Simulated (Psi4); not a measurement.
# BH (SMILES [BH]): BLYP/def2-TZVPPD

Aim: the vertical singlet–triplet gap of BH at BLYP/def2-TZVPPD, from 2 runs. 

The calculation is run with Psi4 1.11.

1 further run of the same task is left out (set aside as unsound or not needed).

## 1. The molecule

BH: 2 atoms, total charge 0, spin state singlet. As SMILES, `[BH]`. The bond length is the measured one.

Bond lengths: B1–H2 1.232 Å.

## 2. Energy and gradient at BLYP/def2-TZVPPD

Contents of job.inp:

```
memory 1600 MB

molecule m {
  0 1
  B      0.000000     0.000000     0.000000
  H      0.000000     0.000000     1.232400
  symmetry c1
}

set {
  basis                def2-TZVPPD
  puream               true
  e_convergence        1e-09
  d_convergence        1e-08
  scf_type             pk
  dft_radial_points    99
  dft_spherical_points 590
}

energy_value, wavefunction = gradient('blyp', return_wfn=True)
oeprop(wavefunction, 'QUADRUPOLE', 'DIPOLE', 'MAYER_INDICES', title='BLYP')
```

On the command line:

```bash
psi4 job.inp job.out -n 1
```

job.out:

```text
[...]
  Running in c1 symmetry.
[...]
  Nuclear repulsion =    2.146937725860111
[...]
  Multiplicity = 1
[...]
  Nalpha       = 3
  Nbeta        = 3
[...]
    Number of basis functions: 54
[...]
   @RKS iter   1:   -25.25002913233696   -3.30332e-01   3.51326e-03 ADIIS/DIIS
[...]
   @RKS iter   8:   -25.28146795736165   -2.33769e-12   4.40877e-09 DIIS
[...]
    Orbital Energies [Eh]
    ---------------------
    Doubly Occupied:
       1A     -6.621205     2A     -0.433797     3A     -0.200676
    Virtual:
       4A     -0.123469     5A     -0.123469     6A      0.002667
       7A      0.065442     8A      0.096915     9A      0.107390
      10A      0.107390    11A      0.116269    12A      0.116269
      13A      0.128867    14A      0.128867    15A      0.182195
      16A      0.227338    17A      0.268566    18A      0.268566
      19A      0.318845    20A      0.448814    21A      0.495016
      22A      0.495016    23A      0.510409    24A      0.510409
      25A      0.706918    26A      0.836444    27A      0.836444
[...]
  @RKS Final Energy:   -25.28146795736165
   => Energetics <=
    Nuclear Repulsion Energy =              2.1469377258601106
    One-Electron Energy =                 -37.2444036474195954
    Two-Electron Energy =                  14.0956311169916173
    DFT Exchange-Correlation Energy =      -4.2796331527937852
    Empirical Dispersion Energy =           0.0000000000000000
    VV10 Nonlocal Energy =                  0.0000000000000000
    Total Energy =                        -25.2814679573616488
[...]
  -Total Gradient:
     Atom            X                  Y                   Z
    ------   -----------------  -----------------  -----------------
       1        0.000000008253     0.000000008299     0.002917777922
       2       -0.000000008253    -0.000000008299    -0.002917763415
[...]
 Multipole Moments:
 ------------------------------------------------------------------------------------
     Multipole            Electronic (a.u.)      Nuclear  (a.u.)        Total (a.u.)
 ------------------------------------------------------------------------------------
 L = 1.  Multiply by 2.5417464519 to convert [e a0] to [Debye]
 Dipole X            :          0.0000005            0.0000000            0.0000005
 Dipole Y            :          0.0000005            0.0000000            0.0000005
 Dipole Z            :         -0.5576413            1.1570103            0.5993690
 Magnitude           :                                                    0.5993690
 L = 2.  Multiply by 1.3450342976 to convert [e a0^2] to [Debye ang]
 Quadrupole XX       :         -5.0988485            0.0000000           -5.0988485
 Quadrupole XY       :         -0.0000000            0.0000000           -0.0000000
[...]
```

It took 4.5 s on 1 thread of AMD EPYC 7R43 (Zen 3), shared host; peak memory 0.4 GiB.

## 3. The triplet: a single-point energy at UBLYP/def2-TZVPPD

Contents of input.json:

```json
{
 "schema_name": "qcschema_input",
 "schema_version": 1,
 "molecule": {
  "schema_name": "qcschema_molecule",
  "schema_version": 2,
  "symbols": ["B", "H"],
  "geometry": [0.0, 0.0, 0.0, 0.0, 0.0, 2.32889848],
  "molecular_charge": 0,
  "molecular_multiplicity": 3,
  "fix_symmetry": "c1"
 },
 "driver": "energy",
 "model": {
  "method": "blyp",
  "basis": "def2-TZVPPD"
 },
 "keywords": {
  "reference": "uks",
  "puream": true,
  "e_convergence": 1e-09,
  "d_convergence": 1e-08,
  "scf_type": "pk",
  "dft_radial_points": 99,
  "dft_spherical_points": 590,
  "maxiter": 200,
  "scf_properties": ["MULLIKEN_CHARGES", "LOWDIN_CHARGES", "DIPOLE"]
 }
}
```

On the command line:

```bash
psi4 --qcschema input.json -n 1 --memory 1600MB
```

stdout:

```text
[...]
  Running in c1 symmetry.
[...]
  Nuclear repulsion =    2.146937723107621
[...]
  Multiplicity = 3
[...]
  Nalpha       = 4
  Nbeta        = 2
[...]
    Number of basis functions: 54
[...]
   @UKS iter   1:   -25.20592909940785   -2.86231e-01   3.70512e-03 ADIIS/DIIS
[...]
   @UKS iter   9:   -25.23853812344208   -9.76996e-13   3.14571e-09 DIIS
[...]
   @S^2 Observed:                2.001354600E+00
[...]
    Orbital Energies [Eh]
    ---------------------
    Alpha Occupied:
       1A     -6.612033     2A     -0.435069     3A     -0.255028
       4A     -0.150482
    Alpha Virtual:
       5A     -0.129989     6A      0.002114     7A      0.063113
       8A      0.083804     9A      0.100974    10A      0.104752
      11A      0.111490    12A      0.116284    13A      0.116953
      14A      0.127918    15A      0.176532    16A      0.213395
      17A      0.268826    18A      0.270492    19A      0.319802
      20A      0.432315    21A      0.479891    22A      0.487722
      23A      0.490683    24A      0.494695    25A      0.691901
[...]
  @UKS Final Energy:   -25.23853812344208
   => Energetics <=
    Nuclear Repulsion Energy =              2.1469377231076212
    One-Electron Energy =                 -37.2190465780517883
    Two-Electron Energy =                  14.1320952989918744
    DFT Exchange-Correlation Energy =      -4.2985245674897827
    Empirical Dispersion Energy =           0.0000000000000000
    VV10 Nonlocal Energy =                  0.0000000000000000
    Total Energy =                        -25.2385381234420763
[...]
 Multipole Moments:
 ------------------------------------------------------------------------------------
     Multipole            Electronic (a.u.)      Nuclear  (a.u.)        Total (a.u.)
 ------------------------------------------------------------------------------------
 L = 1.  Multiply by 2.5417464519 to convert [e a0] to [Debye]
 Dipole X            :          0.0000000            0.0000000            0.0000000
 Dipole Y            :         -0.0000000            0.0000000           -0.0000000
 Dipole Z            :         -1.0825208            1.1570103            0.0744895
 Magnitude           :                                                    0.0744895
[...]
  Mulliken Charges: (a.u.)
   Center  Symbol    Alpha    Beta     Spin     Total
       1     B     3.47241  1.60910  1.86331 -0.08151
       2     H     0.52759  0.39090  0.13669  0.08151
   Total alpha =  4.00000, Total beta =  2.00000, Total charge = -0.00000
  Lowdin Charges: (a.u.)
   Center  Symbol    Alpha    Beta     Spin     Total
       1     B     3.26526  1.53445  1.73082  0.20029
       2     H     0.73474  0.46555  0.26918 -0.20029
  Total alpha =  4.00000, Total beta =  2.00000, Total charge = -0.00000
[...]
```

The result, in JSON:

```text
{
 "driver": "energy",
 "model": {
  "method": "blyp",
  "basis": "def2-TZVPPD"
 },
 "success": true,
 "return_result": -25.238538123442076,
 "properties": {
  "calcinfo_nbasis": 54,
  "calcinfo_nmo": 54,
  "calcinfo_nalpha": 4,
  "calcinfo_nbeta": 2,
  "calcinfo_natom": 2,
  "nuclear_repulsion_energy": 2.146937723107621,
  "return_energy": -25.238538123442076,
  "scf_one_electron_energy": -37.21904657805179,
  "scf_two_electron_energy": 14.132095298991874,
  "scf_xc_energy": -4.298524567489783,
  "scf_dipole_moment": [2.8026721404600614e-10, -2.973132718229195e-10, 0.07448951027827633],
  "scf_total_energy": -25.238538123442076,
  "scf_iterations": 9
 }
}
```

Run time: 5.1 s. Hardware: 1 thread of AMD EPYC 7R43 (Zen 3), shared host; peak memory 0.4 GiB.

## 4. Outcome

Level: BLYP/def2-TZVPPD.

| quantity | value |
| --- | --- |
| singlet: total energy | -25.28147 Eh |
| singlet: dipole moment | 1.52 D |
| singlet: HOMO energy | -5.46 eV |
| singlet: LUMO energy | -3.36 eV |
| singlet: HOMO–LUMO gap | 2.10 eV |
| singlet: largest force on an atom | 0.150 eV/Å |
| triplet: total energy | -25.23854 Eh |
| triplet: dipole moment | 0.19 D |
| triplet: HOMO energy (highest over α and β) | -4.09 eV |
| triplet: ⟨S²⟩ | 2.001 |
| vertical energy of the triplet above the singlet | 1.168 eV |

At this shape the triplet lies 1.17 eV (27 kcal/mol) above the singlet.
